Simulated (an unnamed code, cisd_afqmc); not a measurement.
Barrier from PH2 (SMILES [PH2], doublet) + H2 (SMILES [H][H]) to the saddle point below; geometries are wB97X-D3(BJ)/def2-SVP stationary points, and the saddle point found need not be the lowest.
```
P
H 1 1.4251
H 1 1.4251 2 93.46
H 1 1.4735 2 92.80 3 92.98
H 4 1.3610 1 168.09 2 -46.80
```
Charge 0, spin multiplicity 2.

Property: barrier height (electronic, no zero-point energy), in kcal/mol. Open shells are spin-unrestricted; no spin-orbit coupling. The Monte Carlo rows (phaseless AFQMC, CISD trial, step 0.005/hartree) carry one-sigma bars that omit the constraint's bias. Outlying blocks are dropped, and bars are widened where a walk drifts. Over all cases where full CI ran beside it in this data, AFQMC minus full CI had a median of +0.1 mEh and passed +0.4 mEh in a tenth of the cases. CBS(X,Y): correlation extrapolated as X^-3, Hartree-Fock from the larger set (Q,5: extrapolated as (X+1)exp(-9√X)). A bracket is a step between two methods taken in the basis named. The functionals are non-relativistic, so their misses hold any scalar relativity. Double hybrids freeze cores in their MP2 part. 'core' is core correlation in cc-pwCVTZ (1s frozen past Ne), 'X2C' scalar relativity in cc-pVTZ-DK, both at CCSD(T). Where a partner has so few electrons that a lower coupled-cluster level is exact, that level stands in.

CCSD(T)/CBS(cc-pV(Q+d)Z,cc-pV(5+d)Z) + [AFQMC/CISD - CCSD(T)]/cc-pV(T+d)Z + core + X2C (unnamed code + cisd_afqmc) gives 24.3 ± 0.1 kcal/mol.

Problem. How far off this value is PBE/def2-TZVPD (unnamed code), in which direction, and which of these levels come nearer: r2SCAN/def2-TZVPD, B3LYP/def2-TZVPD, PBE0/def2-TZVPD, wB97M-V/def2-TZVPD, B2PLYP/def2-TZVPD, CCSD(T)/CBS(cc-pV(Q+d)Z,cc-pV(5+d)Z) + core + X2C?

Solution. PBE gives 19.2 kcal/mol, 5.1 kcal/mol below it. Differences of the others: r2SCAN/def2-TZVPD (unnamed code) -3.6; B3LYP/def2-TZVPD (unnamed code) -0.7; PBE0/def2-TZVPD (unnamed code) -3.3; wB97M-V/def2-TZVPD (unnamed code) -0.7; B2PLYP/def2-TZVPD (unnamed code) -0.2; CCSD(T)/CBS(cc-pV(Q+d)Z,cc-pV(5+d)Z) + core + X2C (unnamed code) 0.3 kcal/mol. Nearer than PBE: r2SCAN/def2-TZVPD, B3LYP/def2-TZVPD, PBE0/def2-TZVPD, wB97M-V/def2-TZVPD, B2PLYP/def2-TZVPD, CCSD(T)/CBS(cc-pV(Q+d)Z,cc-pV(5+d)Z) + core + X2C.
